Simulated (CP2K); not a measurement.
# CH3N (methanimine): MP2/cc-pVTZ

Aim: the energy change on altering one bond length of CH3N (methanimine) at MP2/cc-pVTZ, from 2 runs. 

The calculation is run with CP2K 2026.2.

## 1. The system as given

CH3N has 5 atoms, charge 0, and is taken as a singlet. As SMILES, `C=N`. The shape is that of a PBE0-D4/def2-TZVP optimisation.

Bond lengths: C1–N2 1.261 Å, C1–H3 1.096 Å, C1–H4 1.092 Å, N2–H5 1.021 Å. Angles: C1–N2–H5 111.0°, N2–C1–H3 124.9°, N2–C1–H4 118.8°, H3–C1–H4 116.3°.

## 2. The energy at MP2/cc-pVTZ

File molecule.xyz:

```xyz
5

C     -0.037200    -0.386500     0.038000
N      0.623200     0.654300    -0.225900
H     -1.090200    -0.400600     0.342700
H      0.457500    -1.356900    -0.036200
H      0.046700     1.489800    -0.118600
```

File calc.inp:

```
&FORCE_EVAL
    METHOD QS
    &DFT
        BASIS_SET_FILE_NAME ./cc_pvtz.basis
        POTENTIAL_FILE_NAME POTENTIAL
        &QS
            METHOD GAPW
            EPS_DEFAULT 1.0E-10
        &END
        &MGRID
            CUTOFF 280
            REL_CUTOFF 50
            NGRIDS 4
        &END
        &POISSON
            PERIODIC NONE
            POISSON_SOLVER MULTIPOLE
        &END
        &SCF
            SCF_GUESS ATOMIC
            EPS_SCF 1.0E-07
            MAX_SCF 150
            ADDED_MOS 5
            &DIAGONALIZATION
                ALGORITHM STANDARD
            &END
            &MIXING
                METHOD DIRECT_P_MIXING
                ALPHA 0.4
            &END
        &END
        # functional
        &XC
            &XC_FUNCTIONAL NONE
            &END
            # exact exchange
            &HF
                FRACTION 1
                &SCREENING
                    EPS_SCHWARZ 1.0E-10
                &END
                &MEMORY
                    MAX_MEMORY 1050
                &END
            &END
            # correlation from orbitals
            &WF_CORRELATION
                &MP2
                    METHOD DIRECT_CANONICAL
                &END
                MEMORY 900
            &END
        &END
        &PRINT
            &MOMENTS
                PERIODIC F
                REFERENCE COM
                MAX_MOMENT 1
            &END
            &MO ON
                ENERGIES T
                OCCUPATION_NUMBERS T
                NDIGITS 6
                &EACH
                    QS_SCF 0
                &END
                ADD_LAST NUMERIC
            &END
            &LOWDIN ON
            &END
            &HIRSHFELD OFF
            &END
        &END
    &END
    # atoms, cell and kinds
    &SUBSYS
        &CELL
            ABC 8.7 9.8 7.6
            PERIODIC NONE
        &END
        &TOPOLOGY
            COORD_FILE_NAME molecule.xyz
            COORD_FILE_FORMAT XYZ
            &CENTER_COORDINATES
            &END
        &END
        &KIND C
            BASIS_SET cc-pVTZ
            POTENTIAL ALL
            LEBEDEV_GRID 194
            RADIAL_GRID 100
        &END
        &KIND N
            BASIS_SET cc-pVTZ
            POTENTIAL ALL
            LEBEDEV_GRID 194
            RADIAL_GRID 100
        &END
        &KIND H
            BASIS_SET cc-pVTZ
            POTENTIAL ALL
            LEBEDEV_GRID 194
            RADIAL_GRID 100
        &END
    &END
&END

&GLOBAL
    PROJECT calc
    RUN_TYPE ENERGY
    PRINT_LEVEL MEDIUM
&END
```

The run is started by

```bash
$ OMP_NUM_THREADS=1 cp2k.psmp -i calc.inp -o calc.out
```

The log of the run:

```text
CP2K| version string:                                       CP2K version 2026.2
[...]
 GLOBAL| Method name                                                        CP2K
[...]
 GLOBAL| Run type                                                         ENERGY
[...]
 DFT| Spin restricted Kohn-Sham (RKS) calculation                            RKS
 DFT| Multiplicity                                                             1
[...]
 DFT| Charge                                                                   0
[...]
 QS| Method:                                                                GAPW
[...]
 QS| Density cutoff [a.u.]:                                                140.0
[...]
 QS| Relative density cutoff [a.u.]:                                        25.0
[...]
                             - Atoms:                                          5
[...]
                             - Spherical basis functions:                    102
[...]
 Number of electrons:                                                         16
[...]
     1 P_Mix/Diag. 0.40E+00    7.3     0.87296145       -94.4887687006 -9.45E+01
[...]
    20 DIIS/Diag.  0.44E-07    0.2     0.00000008       -94.0678647971 -5.68E-14
  *** SCF run converged in    20 steps ***
[...]
  Overlap energy of the core charge distribution:               0.00000431092490
  Self energy of the core charge distribution:                -81.14374523884399
  Core Hamiltonian energy:                                    -13.37311662817493
  Hartree energy:                                              29.94550599657394
  Exchange-correlation energy:                                  0.00000000000000
  Hartree-Fock Exchange energy:                               -12.82076278774606
[...]
                     Mulliken Population Analysis
 #  Atom  Element  Kind  Atomic population                           Net charge
       1     C        1          6.072767                             -0.072767
       2     N        2          7.296092                             -0.296092
       3     H        3          0.912156                              0.087844
       4     H        3          0.881468                              0.118532
       5     H        3          0.837516                              0.162484
 # Total charge                             16.000000                 -0.000000
[...]
  Dipole moment [Debye]
    X= -0.2016458E+01 Y= -0.5432176E+00 Z=  0.6244533E+00  Total=      2.1797090
[...]
 ENERGY| Total FORCE_EVAL ( QS ) energy [hartree]            -94.467836989971687
[...]
```

It took 20 s on 1 thread of Arm Neoverse V2, shared host; peak memory 0.47 GiB.

## 3. The distorted shape at the same level

File calc.inp:

```
&GLOBAL
 PROJECT_NAME calc
 RUN_TYPE ENERGY
 PRINT_LEVEL MEDIUM
&END GLOBAL
&FORCE_EVAL
 METHOD QUICKSTEP
 &DFT
  BASIS_SET_FILE_NAME ./cc_pvtz.basis
  POTENTIAL_FILE_NAME POTENTIAL
  &QS
   METHOD GAPW
   EPS_DEFAULT 1.0E-10
  &END QS
  &MGRID
   CUTOFF 280
   REL_CUTOFF 50
   NGRIDS 4
  &END MGRID
  # cluster boundary conditions
  &POISSON
   PERIODIC NONE
   POISSON_SOLVER MULTIPOLE
  &END POISSON
  # self-consistent field
  &SCF
   SCF_GUESS ATOMIC
   EPS_SCF 1.0E-07
   MAX_SCF 80
   ADDED_MOS 10
   &DIAGONALIZATION
    ALGORITHM STANDARD
   &END DIAGONALIZATION
   &MIXING
    METHOD DIRECT_P_MIXING
    ALPHA 0.4
   &END MIXING
  &END SCF
  &XC
   &XC_FUNCTIONAL NONE
   &END XC_FUNCTIONAL
   &HF
    FRACTION 1
    &SCREENING
     EPS_SCHWARZ 1.0E-10
    &END SCREENING
    &MEMORY
     MAX_MEMORY 1050
    &END MEMORY
   &END HF
   # correlation from orbitals
   &WF_CORRELATION
    &MP2
     METHOD DIRECT_CANONICAL
    &END MP2
    MEMORY 900
   &END WF_CORRELATION
  &END XC
  # extra output
  &PRINT
   &MOMENTS
    PERIODIC F
    REFERENCE COM
    MAX_MOMENT 1
   &END MOMENTS
   &MO ON
    ENERGIES T
    OCCUPATION_NUMBERS T
    NDIGITS 6
    &EACH
     QS_SCF 0
    &END EACH
    ADD_LAST NUMERIC
   &END MO
   &LOWDIN ON
   &END LOWDIN
   &HIRSHFELD OFF
   &END HIRSHFELD
  &END PRINT
 &END DFT
 # atoms, cell and kinds
 &SUBSYS
  # vacuum box
  &CELL
   ABC 8.9 10.2 7.6
   PERIODIC NONE
  &END CELL
  &COORD
   C      4.547251     4.490947     3.819180
   N      5.405750     5.843953     3.476120
   H      3.494250     4.476847     4.123881
   H      5.041950     3.520547     3.744980
   H      4.829250     6.679453     3.583419
  &END COORD
  &KIND C
   BASIS_SET cc-pVTZ
   POTENTIAL ALL
   LEBEDEV_GRID 194
   RADIAL_GRID 100
  &END KIND
  &KIND N
   BASIS_SET cc-pVTZ
   POTENTIAL ALL
   LEBEDEV_GRID 194
   RADIAL_GRID 100
  &END KIND
  &KIND H
   BASIS_SET cc-pVTZ
   POTENTIAL ALL
   LEBEDEV_GRID 194
   RADIAL_GRID 100
  &END KIND
 &END SUBSYS
&END FORCE_EVAL
```

The run is started by

```bash
$ OMP_NUM_THREADS=1 cp2k.psmp -i calc.inp > calc.out 2>&1
```

The log of the run:

```text
CP2K| version string:                                       CP2K version 2026.2
[...]
 GLOBAL| Method name                                                        CP2K
[...]
 GLOBAL| Run type                                                         ENERGY
[...]
 DFT| Spin restricted Kohn-Sham (RKS) calculation                            RKS
 DFT| Multiplicity                                                             1
[...]
 DFT| Charge                                                                   0
[...]
 QS| Method:                                                                GAPW
[...]
 QS| Density cutoff [a.u.]:                                                140.0
[...]
 QS| Relative density cutoff [a.u.]:                                        25.0
[...]
                             - Atoms:                                          5
[...]
                             - Spherical basis functions:                    102
[...]
 Number of electrons:                                                         16
[...]
     1 P_Mix/Diag. 0.40E+00    7.1     0.83296813       -93.8116499597 -9.38E+01
[...]
    25 DIIS/Diag.  0.34E-07    0.3     0.00000002       -93.9460832159  0.00E+00
  *** SCF run converged in    25 steps ***
[...]
  Overlap energy of the core charge distribution:               0.00000173371400
  Self energy of the core charge distribution:                -81.14374523884399
  Core Hamiltonian energy:                                    -14.05823324312169
  Hartree energy:                                              30.69837387204669
  Exchange-correlation energy:                                  0.00000000000000
  Hartree-Fock Exchange energy:                               -12.57045854895121
[...]
                     Mulliken Population Analysis
 #  Atom  Element  Kind  Atomic population                           Net charge
       1     C        1          6.106279                             -0.106279
       2     N        2          7.386141                             -0.386141
       3     H        3          0.852183                              0.147817
       4     H        3          0.838458                              0.161542
       5     H        3          0.816940                              0.183060
 # Total charge                             16.000000                 -0.000000
[...]
  Dipole moment [Debye]
    X= -0.2389371E+01 Y= -0.1217153E+01 Z=  0.7824999E+00  Total=      2.7933601
[...]
 ENERGY| Total FORCE_EVAL ( QS ) energy [hartree]            -94.381615633075256
[...]
```

Run time: 21 s. Hardware: 1 thread of Arm Neoverse V2, shared host; peak memory 0.48 GiB.

## 4. Summary of results

Level: MP2/cc-pVTZ.

| quantity | value |
| --- | --- |
| first shape: total energy | -94.46784 Eh |
| first shape: dipole moment (of the density that the program reports) | 2.18 D |
| first shape: HOMO energy (Hartree–Fock orbitals) | -11.65 eV |
| first shape: LUMO energy (Hartree–Fock orbitals) | 3.98 eV |
| first shape: HOMO–LUMO gap (Hartree–Fock orbitals) | 15.62 eV |
| first shape: correlation energy | -400.0 mEh |
| distorted shape: total energy | -94.38162 Eh |
| distorted shape: dipole moment (of the density that the program reports) | 2.79 D |
| distorted shape: HOMO energy (Hartree–Fock orbitals) | -9.89 eV |
| distorted shape: LUMO energy (Hartree–Fock orbitals) | 1.63 eV |
| distorted shape: HOMO–LUMO gap (Hartree–Fock orbitals) | 11.52 eV |
| distorted shape: correlation energy | -435.5 mEh |
| energy change with the C1–N2 bond stretched from 1.261 to 1.639 Å | 2.346 eV |

**Reading.** With the C1–N2 bond stretched from 1.261 to 1.639 Å the energy rises by 2.35 eV (226 kJ/mol). The first shape isn't relaxed at this level, so the change isn't measured from a minimum.
